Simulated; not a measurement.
Two structures of C2H5FO2, closed shell, reached by relaxing down either side of one saddle point (PBE0-D4/def2-TZVP). Energies are electronic, without zero-point energy. Program: an electronic-structure code. Basis: def2-TZVPP and def2-QZVPP. Cores are frozen in the correlated methods. Extrapolation: Hartree–Fock as exp(−7.88 √X), correlation as X^−2.97. First:

```csv
atom,x (Å),y (Å),z (Å)
H1,-1.4355,-0.8691,-0.5714
O2,-0.6943,-1.0013,0.0580
C3,0.0824,0.0672,0.0232
C4,1.2491,-0.0216,0.9449
O5,-0.1388,1.0281,-0.6947
H6,-1.4424,0.7419,-1.5034
F7,-2.2136,0.2303,-1.7852
H8,1.8465,0.8831,0.8749
H9,1.8515,-0.8945,0.6859
H10,0.8951,-0.1643,1.9677
```

Second:

```
atom    x (Å)    y (Å)    z (Å)
  H1  -2.0234  -0.4737  -0.7562
  O2  -0.9633  -0.7055   0.3646
  C3   0.0278  -0.0483   0.0935
  C4   1.2535  -0.0184   0.9389
  O5   0.1175   0.7098  -0.9849
  H6  -0.7223   0.6383  -1.4877
  F7  -2.3761  -0.1004  -1.5761
  H8   1.4561   1.0081   1.2501
  H9   2.1096  -0.3532   0.3501
 H10   1.1207  -0.6568   1.8078
```

Task: Which bonds change from the first to the second?

Result: C₂H₄O₂ (CC(=O)O) + HF → C₂H₄O₂ (CC(=O)O) + HF; bonds formed: H1–F7, O5–H6; bonds broken: H1–O2, H6–F7.

Task: Give the saddle point's structure and its height above each. (An estimate is asked for; the value comes from the calculation.)

Result: Computed: 9.48 kcal/mol above the first and 9.48 kcal/mol above the second (CCSD(T) at an estimated basis limit (MP2 extrapolated from triple and quadruple zeta, plus CCSD(T) − MP2 in triple zeta)).
| atom | x (Å) | y (Å) | z (Å) |
| --- | --- | --- | --- |
| H1 | -1.6616 | -0.5992 | -0.5941 |
| O2 | -0.9164 | -0.8338 | 0.2130 |
| C3 | 0.0112 | 0.0127 | 0.0331 |
| C4 | 1.2059 | -0.0202 | 0.9105 |
| O5 | -0.0506 | 0.8735 | -0.8970 |
| H6 | -1.0263 | 0.6538 | -1.4092 |
| F7 | -2.1009 | 0.0344 | -1.5820 |
| H8 | 1.6031 | 0.9844 | 1.0432 |
| H9 | 1.9718 | -0.6246 | 0.4168 |
| H10 | 0.9639 | -0.4811 | 1.8655 |

The T1 diagnostic stays at or below 0.016.

For scale, one of the runs: CCSD(T)/def2-TZVPP, 225 basis functions, launched by `dft run in.yaml --threads 4 --pin off --events-out ev --progress --plain --max-ram 9574MiB`. Hardware: 4 CPU threads of an Arm Neoverse V1, shared host. Wall time 2.1 min; peak host memory 4.1 GiB.
